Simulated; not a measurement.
Born–Oppenheimer molecular dynamics of BH₄NO (7 atoms, charge 0, multiplicity 1). It starts from a relaxed structure.

The calculation used an electronic-structure code, RKS PBE-D4/def2-SVP.

```
ensemble                      : NVE (velocity Verlet)
time step                     : 0.5 fs
steps asked                   : 250
starting velocities drawn for : 1500 K
masses                        : H 2.014 u
seed                          : 700294
```

First frame:

```xyz
7
Properties=species:S:1:pos:R:3
B 0.015 -0.046 0.034
N -0.025 -0.044 1.448
H -0.845 -0.266 2.014
H 0.798 0.186 2.003
H 1.057 0.235 -0.531
O -1.057 -0.345 -0.776
H -1.865 -0.566 -0.279
```

Question: What does the run give?

Answer: The run went to its last step.

```yaml
steps_done: 250
time_covered: 125 fs
mean_temperature_over_the_second_half: 711 K
spread_of_the_potential_energy_over_the_second_half: 20.8 meV per atom
mean_potential_energy_of_the_second_half_above_the_start: 73.0 meV per atom
```

The conserved energy stayed within 0.32 meV per atom of its start (net change 0.2 meV per atom), so the integration is sound. Over the second half the temperature averaged 0.47 of the 1500 K drawn at the start: a run that starts near a minimum puts about half its kinetic energy into the potential. A run of 0.12 ps of so small a system gives no equilibrium averages.

Question: What happens to the structure?

Answer: The same pairs are bonded in the first frame and the last. Pairs count as bonded within 1.25 times the sum of covalent radii (0.12 Å more for H–H). This is one draw of velocities; another would differ in detail.

Question: How do temperature and energy run in time?

Answer: 
```tsv
time (fs)	T (K)	potential energy less start (eV)	conserved less start (meV/atom)
0	1500	0.000	0.00
6	571	0.602	0.30
12	768	0.474	0.11
18	641	0.556	0.16
24	741	0.491	0.10
30	324	0.762	0.23
36	753	0.483	0.10
42	841	0.427	0.17
48	1059	0.286	0.11
54	696	0.521	0.22
60	998	0.325	0.10
66	718	0.507	0.18
72	398	0.714	0.21
78	529	0.629	0.19
84	856	0.417	0.12
90	485	0.657	0.22
96	934	0.367	0.08
102	938	0.365	0.18
108	1011	0.317	0.12
114	743	0.490	0.15
120	558	0.610	0.17
```

Time of the run: 2.4 min on 1 thread of Intel(R) Xeon(R) 6975P-C (Granite Rapids), on a shared host, peak memory 0.12 GiB.
